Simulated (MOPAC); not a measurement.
# C4H6 (1-butyne): PM6-DH+

Aim: the vertical ionisation energy of C4H6 (1-butyne) at PM6-DH+, from 2 runs. 

Program for the calculation: MOPAC 23.2.5.

5 further runs of the same task are left out: 5 set aside as unsound or not needed.

**1. Starting point**

C4H6 has 10 atoms, charge 0, and is taken as a singlet. As SMILES, `C#CCC`. The shape was relaxed beforehand at PM6-DH+.

Bond lengths: C1–C2 1.205 Å, C2–C3 1.443 Å, C3–C4 1.530 Å, C1–H5 1.031 Å, C3–H6 1.115 Å, C3–H7 1.116 Å, C4–H8 1.095 Å, C4–H9 1.097 Å, C4–H10 1.097 Å. Some angles: C1–C2–C3 179.9°, C2–C3–C4 111.9°, C2–C1–H5 179.9°, C2–C3–H6 109.7°, C2–C3–H7 109.7°, C4–C3–H6 109.9°, C4–C3–H7 109.9°, C3–C4–H8 111.2°, C3–C4–H9 111.4°, C3–C4–H10 111.4°.

**2. Vibrational wavenumbers at PM6-DH+**

Contents of c4h6.mop:

```
pm6-dh+ charge=0 force thermo aux(precision=6) t=10m threads=1
job C4H6

C     -0.716111 +1     1.674738 +1    -1.385208 +1
C     -0.069478 +1     0.879146 +1    -0.752223 +1
C      0.707219 +1    -0.072481 +1     0.005617 +1
C     -0.179747 +1    -0.984090 +1     0.856715 +1
H     -1.268696 +1     2.355593 +1    -1.927858 +1
H      1.328804 +1    -0.687367 +1    -0.687090 +1
H      1.432076 +1     0.468603 +1     0.658509 +1
H      0.421370 +1    -1.700046 +1     1.427642 +1
H     -0.779491 +1    -0.406281 +1     1.570968 +1
H     -0.879632 +1    -1.556013 +1     0.234920 +1
```

On the command line:

```sh
$ mopac c4h6.mop
```

c4h6.out:

```text
MOPAC v23.2.5
PM6-DH+ CALCULATION RESULTS
[...]
           Empirical Formula: C4 H6  =    10 atoms
      MOLECULAR POINT GROUP   :   Cs
[...]
 DIPOLE           X         Y         Z       TOTAL
 POINT-CHG.     1.187    -0.077     0.023     1.190
 HYBRID        -0.096    -0.025     0.007     0.099
 SUM            1.091    -0.102     0.030     1.096
          GRADIENT NORM =   0.12858
[...]
          ZERO POINT ENERGY      49.201 KCAL/MOL
[...]
 FREQUENCY           125.91         C  4 -- H  8         +31.4% (426.2%)      0.0%
[...]
 FREQUENCY           215.06         C  3 -- C  4         +21.3% (260.9%)      0.0%
[...]
 FREQUENCY          2697.79         C  4 -- H 10         +45.5% ( 69.4%)     97.7%
[...]
 FREQUENCY          2732.69         C  3 -- H  7         +47.2% ( 67.7%)     96.6%
[...]
 FREQUENCY          2789.32         C  4 -- H 10         +33.5% ( 55.8%)     95.7%
[...]
 FREQUENCY          2895.19         C  1 -- H  5         +84.8% ( 96.7%)    100.0%
[...]
   TEMP. (K)   PARTITION FUNCTION   H.O.F.    ENTHALPY  HEAT CAPACITY ENTROPY
                                   KCAL/MOL   CAL/MOLE    CAL/K/MOL  CAL/K/MOL
 298.00  VIB.     0.4905D+01                  1369.2879    10.5734     7.7550
         ROT.     0.3809D+05                   888.2803     2.9808    23.9410
         INT.     0.1868D+06                  2257.5682    13.5542    31.6960
         TRA.     0.3846D+27                  1480.4672     4.9680    37.8841
         TOT.                       40.807    3738.0354    18.5222    69.5800
 200.00  VIB.     0.2381D+01                   554.8474     6.2167     4.4986
         ROT.     0.2094D+05                   596.1613     2.9808    22.7524
[...]
           FORCE CONSTANT IN CARTESIAN COORDINATES (Millidynes/A)
    ATOM   CHEMICAL       X               Y               Z
   NUMBER   SYMBOL  FORCE CONSTANT  FORCE CONSTANT  FORCE CONSTANT
      1       C       23.483536        1.029912        1.017146
      2       C       25.875048        1.518803        1.439694
      3       C        8.714008        6.864056        6.169755
      4       C        6.521531        6.905454        6.319328
      5       H        4.455580        0.342344        0.338605
      6       H        1.156068        0.890713        3.373443
      7       H        1.154862        2.419311        1.846051
      8       H        4.152863        0.684334        0.539010
      9       H        0.874395        0.936914        3.568500
     10       H        0.873345        2.569432        1.937032
[...]
 * JOB ENDED NORMALLY *
[...]
```

Run time: 0.12 s. Hardware: 1 thread of Arm Neoverse N1, shared host.

**3. The doublet cation: the energy at PM6-DH+**

Contents of calc.mop:

```
PM6-DH+ CHARGE=1 UHF 1SCF DISP AUX(PRECISION=6) T=10M THREADS=1
PM6-DH+ energy

C -0.716111 1 1.674738 1 -1.385208 1
C -0.069478 1 0.879146 1 -0.752223 1
C 0.707219 1 -0.072481 1 0.005617 1
C -0.179747 1 -0.984090 1 0.856715 1
H -1.268696 1 2.355593 1 -1.927858 1
H 1.328804 1 -0.687367 1 -0.687090 1
H 1.432076 1 0.468603 1 0.658509 1
H 0.421370 1 -1.700046 1 1.427642 1
H -0.779491 1 -0.406281 1 1.570968 1
H -0.879632 1 -1.556013 1 0.234920 1
```

On the command line:

```sh
$ mopac calc.mop
```

calc.out (excerpt; [...] marks lines left out):

```text
MOPAC v23.2.5
PM6-DH+ CALCULATION RESULTS
[...]
           Empirical Formula: C4 H6  =    10 atoms
      MOLECULAR POINT GROUP   :   Cs
[...]
     SCF FIELD WAS ACHIEVED
[...]
     *    WARNING - An energy term is incorrect or missing!
     *    FINAL HEAT OF FORMATION     =    278.53373 KCAL/MOL
     *    SUM OF CONTRIBUTIONS TO HoF =    266.53373 KCAL/MOL
     *                     DIFFERENCE =     12.00000 KCAL/MOL
          TOTAL ENERGY            =       -559.91292 EV
          ELECTRONIC ENERGY       =      -1891.80389 EV
          CORE-CORE REPULSION     =       1331.89097 EV
          COSMO AREA              =        107.15 SQUARE ANGSTROMS
          COSMO VOLUME            =         90.10 CUBIC ANGSTROMS
          IONIZATION POTENTIAL    =         17.393079 EV
          ALPHA SOMO LUMO (EV)    =        -17.393 -6.049
          BETA  SOMO LUMO (EV)    =        -17.545 -9.980
          NO. OF ALPHA ELECTRONS  =         11
          NO. OF BETA  ELECTRONS  =         10
[...]
                             CARTESIAN COORDINATES
[...]
              NET ATOMIC CHARGES AND DIPOLE CONTRIBUTIONS
  ATOM NO.   TYPE          CHARGE      No. of ELECS.   s-Pop       p-Pop
    1          C           0.115002        3.8850     1.19728     2.68772
    2          C           0.201860        3.7981     1.16838     2.62976
    3          C          -0.223221        4.2232     1.09040     3.13282
    4          C          -0.453913        4.4539     1.08663     3.36728
    5          H           0.256148        0.7439     0.74385
    6          H           0.261158        0.7388     0.73884
    7          H           0.261214        0.7388     0.73879
    8          H           0.201976        0.7980     0.79802
    9          H           0.189873        0.8101     0.81013
   10          H           0.189903        0.8101     0.81010
 DIPOLE           X         Y         Z       TOTAL
 POINT-CHG.     0.221     1.725    -1.498     2.296
 HYBRID        -0.046     0.254    -0.215     0.336
 SUM            0.176     1.979    -1.713     2.624
[...]
                    (S**2)  =    0.758236
[...]
 * JOB ENDED NORMALLY *
[...]
```

Wall time 0.04 s (1 thread of Arm Neoverse N1, shared host).

**4. Results**

Level: PM6-DH+.

| quantity | value |
| --- | --- |
| run 2, PM6-DH+: heat of formation | 40.8 kcal/mol |
| run 2, PM6-DH+: lowest harmonic wavenumber | 126 cm⁻¹ |
| run 2, PM6-DH+: highest harmonic wavenumber | 2895 cm⁻¹ |
| run 2, PM6-DH+: zero-point energy | 205.9 kJ/mol |
| doublet cation: total energy | -20.57642 Eh |
| doublet cation: HOMO energy (over α and β) | -17.39 eV |
| doublet cation: LUMO energy (over α and β) | -9.98 eV |
| doublet cation: dispersion energy | -1.47 kJ/mol |
| doublet cation: heat of formation | 278.5 kcal/mol |
| doublet cation: ⟨S²⟩ | 0.758 |
| vertical ionisation energy (to the doublet cation) | 10.309 eV |

Removing an electron at fixed nuclei costs 10.31 eV (995 kJ/mol). All 24 modes (run 2, PM6-DH+) are real, so the shape is a minimum at this level.
